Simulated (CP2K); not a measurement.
# CH6BN− (SMILES [BH2-]NC) at IPEA1-xTB

What is the energy change on altering one bond length of CH6BN− at IPEA1-xTB? 

Program for the calculation: CP2K 2026.2.

3 further runs of the same task are left out: 3 set aside as unsound or not needed.

## 1. The structure to begin with

CH6BN−: 9 atoms, total charge -1, spin state doublet. SMILES: `[BH2-]NC`. Geometry: relaxed at GFN2-xTB.

Bond lengths: B1–N2 1.579 Å, N2–C3 1.427 Å, B1–H4 1.245 Å, B1–H5 1.244 Å, N2–H6 1.019 Å, C3–H7 1.094 Å, C3–H8 1.126 Å, C3–H9 1.111 Å. Some angles: B1–N2–C3 115.8°, B1–N2–H6 109.3°, C3–N2–H6 109.1°, N2–B1–H4 109.8°, N2–B1–H5 109.2°, N2–C3–H7 108.4°, N2–C3–H8 116.1°, N2–C3–H9 112.1°, H4–B1–H5 112.5°, H7–C3–H8 106.3°.

## 2. Energy and gradient at IPEA1-xTB

Input file calc.inp:

```
&GLOBAL
  PROJECT calc
  RUN_TYPE ENERGY_FORCE
  PRINT_LEVEL MEDIUM
&END

&FORCE_EVAL
  METHOD QS
  &DFT
    CHARGE -1
    MULTIPLICITY 2
    UKS T
    &QS
      METHOD XTB
      EPS_DEFAULT 1.0E-10
      &XTB
        GFN_TYPE TBLITE
        &TBLITE
          METHOD IPEA1
        &END
        CHECK_ATOMIC_CHARGES F
      &END
    &END
    &POISSON
      PERIODIC NONE
      POISSON_SOLVER ANALYTIC
    &END
    &SCF
      SCF_GUESS ATOMIC
      EPS_SCF 1.0E-07
      MAX_SCF 150
      ADDED_MOS 4
      &DIAGONALIZATION
        ALGORITHM STANDARD
      &END
      &MIXING
        METHOD DIRECT_P_MIXING
        ALPHA 0.4
      &END
    &END
    &PRINT
      &MOMENTS
        PERIODIC F
        REFERENCE COM
        MAX_MOMENT 1
      &END
      &MO ON
        ENERGIES T
        OCCUPATION_NUMBERS T
        NDIGITS 6
        &EACH
          QS_SCF 0
        &END
        ADD_LAST NUMERIC
      &END
      &HIRSHFELD OFF
      &END
    &END
  &END
  &SUBSYS
    &CELL
      ABC [angstrom] 18.8 19.4 19.4
      PERIODIC NONE
    &END
    &COORD
      B     -0.456320     0.668700    -1.196350
      N     -0.238520     0.436010     0.349840
      C      0.493030    -0.737430     0.704150
      H     -1.253040    -0.177580    -1.642960
      H     -0.846250     1.835380    -1.384020
      H      0.223410     1.251260     0.750660
      H     -0.012750    -1.603660     0.267280
      H      1.560010    -0.782310     0.347900
      H      0.530430    -0.890380     1.803490
    &END
    &TOPOLOGY
      &CENTER_COORDINATES
      &END
    &END
  &END
  &PRINT
    &FORCES ON
    &END
  &END
&END
```

Run with:

```
$ OMP_NUM_THREADS=1 cp2k.psmp -i calc.inp -o calc.out
```

The program printed:

```text
CP2K| version string:                                       CP2K version 2026.2
[...]
 GLOBAL| Method name                                                        CP2K
[...]
 GLOBAL| Run type                                                   ENERGY_FORCE
[...]
                             - Atoms:                                          9
[...]
                             - Spherical basis functions:                     27
[...]
 Number of electrons:                                                         10
[...]
  *** SCF run converged in    20 steps ***
[...]
  Fermi energy:                                                -0.10200752763043
[...]
 TB_DIPOLE| Moment [Debye]          1.60146935      -0.74866148       2.64175090
 TB_DIPOLE| Derivative [a.u.]       0.00000000       0.00000000       0.00000000
[...]
 ENERGY| Total FORCE_EVAL ( QS ) energy [hartree]            -11.388680650568654
 FORCES| Atomic forces [hartree/bohr]
 FORCES|   Atom     x               y               z               |f|
 FORCES|      1 -3.51030033E-02 -8.95587324E-04  4.18973911E-02   5.46663910E-02
 FORCES|      2  4.46447142E-03  2.15344821E-02 -6.42391310E-02   6.78994210E-02
 FORCES|      3  1.37418888E-02 -3.04425308E-02  1.41845839E-02   3.62875959E-02
 FORCES|      4  2.12797447E-02  1.87888371E-02  5.12981825E-03   2.88472350E-02
 FORCES|      5  9.92382038E-03 -2.37195746E-02  9.18348749E-04   2.57282684E-02
 FORCES|      6  9.35863656E-04  1.70570994E-03  7.13257029E-03   7.39316212E-03
 FORCES|      7  3.01192842E-03 -5.87205866E-04  3.24127870E-03   4.46345283E-03
 FORCES|      8 -1.62684481E-02  8.94294852E-03  3.53770244E-03   1.88985203E-02
 FORCES|      9 -1.98626594E-03  4.67292091E-03 -1.18025625E-02   1.28484211E-02
 FORCES| Sum     3.84674931E-16 -2.08166817E-17 -6.07153217E-17
 FORCES| Total atomic force                                       3.89992932E-16
[...]
```

Run time: 0.28 s. Hardware: 1 thread of Arm Neoverse V1, shared host.

## 3. The distorted shape

Input file gas.inp:

```
&GLOBAL
   PROJECT gas
   RUN_TYPE ENERGY_FORCE
   PRINT_LEVEL MEDIUM
&END

&FORCE_EVAL
   METHOD QUICKSTEP
   &DFT
      CHARGE -1
      MULTIPLICITY 2
      UKS T
      ! Quickstep
      &QS
         METHOD XTB
         EPS_DEFAULT 1.0E-10
         &XTB
            GFN_TYPE TBLITE
            &TBLITE
               METHOD IPEA1
            &END
            CHECK_ATOMIC_CHARGES F
         &END
      &END
      &POISSON
         PERIODIC NONE
         POISSON_SOLVER ANALYTIC
      &END
      ! SCF settings
      &SCF
         SCF_GUESS ATOMIC
         EPS_SCF 1.0E-07
         MAX_SCF 150
         ADDED_MOS 4
         &DIAGONALIZATION
            ALGORITHM STANDARD
         &END
         &MIXING
            METHOD DIRECT_P_MIXING
            ALPHA 0.4
         &END
      &END
      ! extra output
      &PRINT
         &MOMENTS
            PERIODIC F
            REFERENCE COM
            MAX_MOMENT 1
         &END
         &MO ON
            ENERGIES T
            OCCUPATION_NUMBERS T
            NDIGITS 6
            &EACH
               QS_SCF 0
            &END
            ADD_LAST NUMERIC
         &END
         &HIRSHFELD OFF
         &END
      &END
   &END
   ! structure
   &SUBSYS
      &CELL
         ABC 18.8 19.5 19.6
         PERIODIC NONE
      &END
      &COORD
         B     -0.478105     0.691974    -1.351001
         N     -0.238520     0.436010     0.349840
         C      0.493030    -0.737430     0.704150
         H     -1.274825    -0.154306    -1.797611
         H     -0.868035     1.858654    -1.538671
         H      0.223410     1.251260     0.750660
         H     -0.012750    -1.603660     0.267280
         H      1.560010    -0.782310     0.347900
         H      0.530430    -0.890380     1.803490
      &END
      &TOPOLOGY
         &CENTER_COORDINATES
         &END
      &END
   &END
   &PRINT
      &FORCES ON
      &END
   &END
&END
```

Run with:

```
$ OMP_NUM_THREADS=1 cp2k.psmp -i gas.inp > gas.out 2>&1
```

The program printed:

```text
CP2K| version string:                                       CP2K version 2026.2
[...]
 GLOBAL| Method name                                                        CP2K
[...]
 GLOBAL| Run type                                                   ENERGY_FORCE
[...]
                             - Atoms:                                          9
[...]
                             - Spherical basis functions:                     27
[...]
 Number of electrons:                                                         10
[...]
  *** SCF run converged in    20 steps ***
[...]
  Fermi energy:                                                -0.10980775484515
[...]
 TB_DIPOLE| Moment [Debye]          1.75479974      -0.99174870       2.92048880
 TB_DIPOLE| Derivative [a.u.]       0.00000000       0.00000000       0.00000000
[...]
 ENERGY| Total FORCE_EVAL ( QS ) energy [hartree]            -11.366808503320858
 FORCES| Atomic forces [hartree/bohr]
 FORCES|   Atom     x               y               z               |f|
 FORCES|      1 -2.00130833E-02 -7.48002596E-03  7.58268456E-02   7.87793425E-02
 FORCES|      2 -1.05930116E-02  2.46572137E-02 -9.51859242E-02   9.88966645E-02
 FORCES|      3  1.16875002E-02 -2.42804156E-02  7.02033563E-03   2.78463886E-02
 FORCES|      4  2.08213742E-02  1.85807752E-02  1.04711672E-02   2.98063781E-02
 FORCES|      5  1.04369484E-02 -2.49710602E-02  5.25809280E-03   2.75704784E-02
 FORCES|      6  9.62678482E-04  2.78341698E-03  1.81657153E-03   3.46036010E-03
 FORCES|      7  2.64363182E-03 -1.50222350E-03  2.80350889E-03   4.13583447E-03
 FORCES|      8 -1.40551127E-02  7.68542542E-03  2.99473059E-03   1.62966367E-02
 FORCES|      9 -1.89092563E-03  4.52689392E-03 -1.10053281E-02   1.20492993E-02
 FORCES| Sum    -1.40946282E-16  1.15359111E-16  7.11236625E-17
 FORCES| Total atomic force                                       1.95530444E-16
[...]
```

It took 0.28 s on 1 thread of Arm Neoverse V1, shared host.

## 4. Results

At IPEA1-xTB:

| quantity | value |
| --- | --- |
| first shape: total energy | -11.38868 Eh |
| first shape: HOMO energy (highest over α and β) | -2.96 eV |
| first shape: LUMO energy (lowest over α and β) | -2.60 eV |
| first shape: largest force on an atom | 3.492 eV/Å |
| distorted shape: total energy | -11.36681 Eh |
| distorted shape: HOMO energy (highest over α and β) | -3.21 eV |
| distorted shape: LUMO energy (lowest over α and β) | -2.77 eV |
| distorted shape: largest force on an atom | 5.085 eV/Å |
| energy change with the B1–N2 bond stretched from 1.579 to 1.737 Å | 0.595 eV |

What this shows: With the B1–N2 bond stretched from 1.579 to 1.737 Å the energy rises by 0.60 eV (57.4 kJ/mol). The first shape isn't relaxed at this level, so the change isn't measured from a minimum. The largest force (first shape) is 3.49 eV/Å: the shape isn't a stationary point for this species at this level.
